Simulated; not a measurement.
# UB3LYP/6-31G(d) (Cartesian functions) run of C2H3O (acetyl radical)

Aim: the vertical doublet–quartet gap of C2H3O (acetyl radical) at UB3LYP/6-31G* (Cartesian functions), from 2 runs. 

Program for the calculation: unnamed code.

49 further runs of the same task are left out: 49 set aside as unsound or not needed.

## Step 1: The system as given

The species is C2H3O (6 atoms), meant as a doublet with charge 0. SMILES: `C[C]=O`. The shape is that of a PBE0-D4/def2-TZVP optimisation.

Bond lengths: C1–C2 1.497 Å, C2–O3 1.175 Å, C1–H4 1.091 Å, C1–H5 1.094 Å, C1–H6 1.092 Å. Angles: C1–C2–O3 129.3°, C2–C1–H4 108.7°, C2–C1–H5 111.4°, C2–C1–H6 108.4°, H4–C1–H5 110.6°, H4–C1–H6 107.1°, H5–C1–H6 110.5°.

## Step 2: The energy at UB3LYP/6-31G(d) (Cartesian functions)

The input, in.yaml:

```yaml
crystal:
  periodic: [false, false, false]
  atoms:
    - {symbol: C, position_ang: [-0.150600, 0.360900, -0.246200]}
    - {symbol: C, position_ang: [-0.095300, -0.937800, 0.496900]}
    - {symbol: O, position_ang: [0.811800, -1.439800, 1.050900]}
    - {symbol: H, position_ang: [-0.929700, 0.983800, 0.196900]}
    - {symbol: H, position_ang: [0.814100, 0.875700, -0.222400]}
    - {symbol: H, position_ang: [-0.450200, 0.157100, -1.276100]}
basis:
  gaussian:
    orbitals: "6-31G*"
magnetization:
  spin_polarized: true
  initial_magnetization: 1
hamiltonian:
  xc: {name: B3LYP}
accuracy: high
output:
  orbitals: {seedname: orbitals}
```

Command:

```bash
$ dft run in.yaml --threads 1 --pin off --max-ram 3480MiB --events-out events.jsonl --progress --plain --runs-dir runs
```

Output:

```text
Warning: RAYON_NUM_THREADS=1 ignored (pool sized by the plan → 1); use --threads N
Functional definition: B3LYP
  name "B3LYP"
  parameter a0 = 0.2
  parameter ax = 0.72
  parameter ac = 0.81
  exchange = (1 - a0 - ax)*slater_x + ax*b88_x + a0*exact_x
  correlation = (1 - ac)*vwn_rpa_c + ac*lyp_c
1109 factors; integrals over basis functions are off by at most 2.6e-9 eV
mean field evaluation 1: about -4164.2645 eV, gradient 3.1e1 eV
mean field evaluation 2: about -4158.9650 eV, gradient 5.0e1 eV
mean field evaluation 4: about -4168.1279 eV, gradient 1.5e0 eV
mean field evaluation 8: about -4168.2192 eV, gradient 3.4e-2 eV
mean field evaluation 16: about -4168.2192 eV, gradient 6.5e-5 eV
mean field -4168.21924502 eV, -153.1792319340 hartree, gradient 7.3e-9 eV, S^2 0.752176; 0 other end points of the search recorded, 0 dependent functions left out
reference -4168.21926977 eV, -153.1792328434 hartree; 12, 11 occupied and 39, 40 virtual orbitals, 1109 factors
Total energy: -4168.21926977 eV, -153.1792328434 hartree
```

It took 6.6 s on 1 thread of Intel Xeon Platinum 8259CL at 2.50GHz (Skylake/Cascade Lake), shared host; peak memory 0.19 GiB.

## Step 3: The quartet

The input, input.yaml:

```yaml
crystal:
  periodic: [false, false, false]
  atoms:
    - {symbol: C, position_ang: [-0.150600, 0.360900, -0.246200]}
    - {symbol: C, position_ang: [-0.095300, -0.937800, 0.496900]}
    - {symbol: O, position_ang: [0.811800, -1.439800, 1.050900]}
    - {symbol: H, position_ang: [-0.929700, 0.983800, 0.196900]}
    - {symbol: H, position_ang: [0.814100, 0.875700, -0.222400]}
    - {symbol: H, position_ang: [-0.450200, 0.157100, -1.276100]}
basis:
  gaussian: {orbitals: "6-31G*"}
output: {orbitals: {seedname: orbitals}}
hamiltonian: {xc: {name: B3LYP}}
magnetization: {spin_polarized: true, initial_magnetization: 3}
accuracy: high
```

Command:

```bash
$ dft run input.yaml --threads 1 --pin off --max-ram 3480MiB --events-out events.jsonl --progress --plain --runs-dir runs
```

Output:

```text
Warning: RAYON_NUM_THREADS=1 ignored (pool sized by the plan → 1); use --threads N
Functional definition: B3LYP
  name "B3LYP"
  parameter a0 = 0.2
  parameter ax = 0.72
  parameter ac = 0.81
  exchange = (1 - a0 - ax)*slater_x + ax*b88_x + a0*exact_x
  correlation = (1 - ac)*vwn_rpa_c + ac*lyp_c
1109 factors; integrals over basis functions are off by at most 2.6e-9 eV
mean field evaluation 1: about -4158.7494 eV, gradient 2.4e1 eV
mean field evaluation 2: about -4159.2665 eV, gradient 2.3e1 eV
mean field evaluation 4: about -4161.6495 eV, gradient 1.6e0 eV
mean field evaluation 8: about -4161.7522 eV, gradient 1.7e-1 eV
mean field evaluation 16: about -4161.7527 eV, gradient 9.1e-4 eV
mean field evaluation 32: about -4161.7527 eV, gradient 6.2e-8 eV
mean field -4161.75265009 eV, -152.9415889535 hartree, gradient 2.3e-8 eV, S^2 3.754651; 2 other end points of the search recorded, 0 dependent functions left out
reference -4161.75267574 eV, -152.9415898962 hartree; 13, 10 occupied and 38, 41 virtual orbitals, 1109 factors
Total energy: -4161.75267574 eV, -152.9415898962 hartree
```

It took 11 s on 1 thread of Intel Xeon Platinum 8259CL at 2.50GHz (Skylake/Cascade Lake), shared host; peak memory 0.19 GiB.

## Step 4: What came out

Level: UB3LYP/6-31G* (Cartesian functions).

| quantity | value |
| --- | --- |
| doublet: total energy | -153.17923 Eh |
| doublet: HOMO energy (highest over α and β) | -5.07 eV |
| doublet: LUMO energy (lowest over α and β) | -1.27 eV |
| doublet: ⟨S²⟩ | 0.752 |
| quartet: total energy | -152.94159 Eh |
| quartet: HOMO energy (highest over α and β) | -3.05 eV |
| quartet: ⟨S²⟩ | 3.755 |
| vertical energy of the quartet above the doublet | 6.467 eV |

What this shows: At this shape the quartet lies 6.47 eV (149 kcal/mol) above the doublet.
